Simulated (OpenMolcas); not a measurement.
# triplet CHClF2: levels of theory compared

Aim: a comparison of 5 runs (UHF/3-21G, UB3LYP/6-31G*, UB3LYP/6-311+G**, UM06-L/6-311+G**, UPBE0/6-311+G**) of triplet CHClF2. 

Program for the calculation: OpenMolcas 26.06.

### Step 1. The molecule

CHClF2 has 5 atoms, charge 0, and is taken as a triplet. As SMILES of the parent species, `FC(F)Cl`. The shape is that of a PBE0-D4/def2-TZVP optimisation. That shape belongs to the parent species and isn't relaxed for this state.

Bond lengths: F1–C2 1.334 Å, C2–F3 1.334 Å, C2–Cl4 1.763 Å, C2–H5 1.090 Å. Angles: F1–C2–F3 108.3°, F1–C2–Cl4 109.7°, F3–C2–Cl4 109.7°, F1–C2–H5 110.0°, F3–C2–H5 110.0°, Cl4–C2–H5 109.0°.

### Step 2. A single-point energy at UHF/3-21G (run 1)

mol.input reads:

```
* CHClF2 Hartree-Fock

&GATEWAY
  BASLIB=$CurrDir
  COORD
  5
  angstrom
  F        0.038900      -0.568100       1.222300
  C        0.109400       0.023600       0.028300
  F        0.844200      -0.745900      -0.776900
  Cl      -1.511000       0.208900      -0.640800
  H        0.568600       1.007800       0.125800
  BASIS=3-21G
  GROUP=NoSym

&SEWARD

&SCF
  UHF
  SPIN=3
  THRESHOLDS=1e-10 1e-07 1e-07 1e-05
  PRORBITALS=1 2
```

The basis set 3-21G is read from a file made from the Basis Set Exchange's data (not shown).

The run is started by

```bash
$ export MOLCAS_MEM=1860
$ pymolcas mol.input > mol.log
```

The log of the run:

```text
--- Start Module: gateway ---
[...]
--- Stop Module: gateway /rc=_RC_ALL_IS_WELL_ ---
--- Start Module: seward ---
[...]
      Basis functions           42
--- Stop Module: seward /rc=_RC_ALL_IS_WELL_ ---
--- Start Module: scf ---
[...]
       Convergence after  55 Iterations
[...]
::    Total SCF energy                               -693.0348488605
[...]
      Total spin, S                                     1.0018857544
[...]
      Total electronic charge=   42.000000
      Total            charge=   -0.000000
[...]
      Dipole Moment (debye):
      Origin of the operator (angstrom)=   -0.3975   -0.1903   -0.1568
                   X= -1.2638E+00               Y=  1.8525E+00               Z= -6.7427E-01           Total=  2.3417E+00
      Quadrupole Moment (debye*angstrom):
[...]
--- Stop Module: scf /rc=_RC_ALL_IS_WELL_ ---
[...]
```

It took 3.9 s on 1 thread of Arm Neoverse V1, shared host; peak memory 0.38 GiB.

### Step 3. The energy at UB3LYP/6-31G(d) (spherical functions) (run 2)

mol.input reads:

```
&GATEWAY
BasLib=$CurrDir
Coord
5
bohr
F      0.07351035    -1.07355341     2.30981224
C      0.20673604     0.04459754     0.05347925
F      1.59530679    -1.40954672    -1.46812823
Cl    -2.85537617     0.39476379    -1.21093650
H      1.07449827     1.90446599     0.23772755
Basis=6-31Gs
Group=NoSym
&SEWARD
GridInput
Grid=UltraFine
End of Grid
&SCF
UHF
Spin=3
KSDFT=B3LYP
Thresholds=1e-10 1e-07 1e-07 1e-05
PrOrbitals=0
```

The basis set 6-31G* is read from a file made from the Basis Set Exchange's data (not shown).

The run is started by

```bash
$ export MOLCAS_MEM=1860
$ pymolcas mol.input > mol.log
```

The log of the run:

```text
--- Start Module: gateway ---
[...]
--- Stop Module: gateway /rc=_RC_ALL_IS_WELL_ ---
--- Start Module: seward ---
[...]
      Basis functions           62
--- Stop Module: seward /rc=_RC_ALL_IS_WELL_ ---
[...]
--- Start Module: scf ---
[...]
       Convergence after  38 Iterations
[...]
::    Total KS-DFT energy                            -698.2892949464
[...]
      Total spin, S                                     1.0010217776
[...]
      Total electronic charge=   42.000000
      Total            charge=   -0.000000
[...]
      Dipole Moment (debye):
      Origin of the operator (angstrom)=   -0.3975   -0.1903   -0.1568
                   X= -2.4447E-01               Y=  1.1323E+00               Z= -1.9963E-01           Total=  1.1755E+00
      Quadrupole Moment (debye*angstrom):
[...]
--- Stop Module: scf /rc=_RC_ALL_IS_WELL_ ---
[...]
```

Run time: 44 s. Hardware: 1 thread of Arm Neoverse V1, shared host; peak memory 0.4 GiB.

Run 3 isn't shown in full; the table further down has it.

### Step 4. A single-point energy at UM06-L/6-311+G(d,p) (run 4)

job.inp reads:

```
* CHClF2 Kohn-Sham DFT

&GATEWAY
 BasLib=$CurrDir
 Coord
 5
 angstrom
 F        0.038900      -0.568100       1.222300
 C        0.109400       0.023600       0.028300
 F        0.844200      -0.745900      -0.776900
 Cl      -1.511000       0.208900      -0.640800
 H        0.568600       1.007800       0.125800
 Basis=6-311pGss
 Group=NoSym

&SEWARD
 GridInput
 Grid=UltraFine
 End of Grid

&SCF
 UHF
 Spin=3
 KSDFT=M06L
 Thresholds=1e-10 1e-07 1e-07 1e-05
 PrOrbitals=1 1
```

The basis set 6-311+G** is read from a file made from the Basis Set Exchange's data (not shown).

The run is started by

```bash
$ export MOLCAS_MEM=1860
$ pymolcas job.inp > job.log
```

The log of the run:

```text
--- Start Module: gateway ---
[...]
--- Stop Module: gateway /rc=_RC_ALL_IS_WELL_ ---
--- Start Module: seward ---
[...]
      Basis functions          102
--- Stop Module: seward /rc=_RC_ALL_IS_WELL_ ---
[...]
--- Start Module: scf ---
[...]
       Convergence after  38 Iterations
[...]
::    Total KS-DFT energy                            -698.3510639518
[...]
      Total spin, S                                     1.0015839545
[...]
      Total electronic charge=   42.000000
      Total            charge=   -0.000000
[...]
      Dipole Moment (debye):
      Origin of the operator (angstrom)=   -0.3975   -0.1903   -0.1568
                   X=  5.0905E-01               Y=  1.2295E+00               Z=  9.5120E-02           Total=  1.3341E+00
      Quadrupole Moment (debye*angstrom):
[...]
--- Stop Module: scf /rc=_RC_ALL_IS_WELL_ ---
[...]
```

Wall time 2.2 min (1 thread of Arm Neoverse V1, shared host); peak memory 0.57 GiB.

### Step 5. A single-point energy at UPBE0/6-311+G(d,p) (run 5)

run.inp reads:

```
* CHClF2 Kohn-Sham DFT
>>> EXPORT MOLCAS_PRINT=2

&gateway
 baslib=$CurrDir
 coord
 5
 angstrom
 F        0.038900      -0.568100       1.222300
 C        0.109400       0.023600       0.028300
 F        0.844200      -0.745900      -0.776900
 Cl      -1.511000       0.208900      -0.640800
 H        0.568600       1.007800       0.125800
 basis=6-311pGss
 group=NoSym

&seward
 gridinput
 Grid=UltraFine
 End of Grid

&scf
 uhf
 spin=3
 ksdft=PBE0
 thresholds=1e-10 1e-07 1e-07 1e-05
 prorbitals=1
```

The basis set 6-311+G** is read from a file made from the Basis Set Exchange's data (not shown).

The run is started by

```bash
$ export MOLCAS_MEM=1860
$ pymolcas run.inp > run.log
```

The log of the run:

```text
--- Start Module: gateway ---
[...]
--- Stop Module: gateway /rc=_RC_ALL_IS_WELL_ ---
--- Start Module: seward ---
[...]
      Basis functions          102
--- Stop Module: seward /rc=_RC_ALL_IS_WELL_ ---
[...]
--- Start Module: scf ---
[...]
       Convergence after  40 Iterations
[...]
::    Total KS-DFT energy                            -698.0185183106
[...]
      Total spin, S                                     1.0013134100
[...]
      Total electronic charge=   42.000000
      Total            charge=   -0.000000
[...]
      Dipole Moment (debye):
      Origin of the operator (angstrom)=   -0.3975   -0.1903   -0.1568
                   X= -2.4971E-02               Y=  1.2927E+00               Z= -1.2559E-01           Total=  1.2990E+00
      Quadrupole Moment (debye*angstrom):
[...]
--- Stop Module: scf /rc=_RC_ALL_IS_WELL_ ---
[...]
```

Wall time 90 s (1 thread of Arm Neoverse V1, shared host); peak memory 0.57 GiB.

### Step 6. The series

```tsv
run	level	integration grid	energy (Eh)	dipole moment (D)	HOMO energy (eV)	⟨S²⟩	wall time
1	UHF/3-21G	–	-693.034849	2.34	-5.68	2.006	3.9 s
2	UB3LYP/6-31G* (spherical functions)	UltraFine	-698.289295	1.18	-1.87	2.003	44 s
3	UB3LYP/6-311+G**	UltraFine	-698.420150	1.26	-2.59	2.003	87 s
4	UM06-L/6-311+G**	UltraFine	-698.351064	1.33	-1.43	2.005	2.2 min
5	UPBE0/6-311+G**	UltraFine	-698.018518	1.30	-2.74	2.004	90 s
```

### Step 7. Outcome

```
                                 quantity          value
                      run 5: total energy  -698.01852 Eh
                     run 5: dipole moment         1.30 D
run 5: HOMO energy (highest over α and β)       -2.74 eV
                              run 5: ⟨S²⟩          2.004
```

What this shows: The dipole moment (its size) runs from 1.18 D (UB3LYP/6-31G*) to 2.34 D (UHF/3-21G). The two ends differ in method and basis. Totals of different functionals can't be ranked against each other. All runs together took 6 min, the longest 2.2 min.
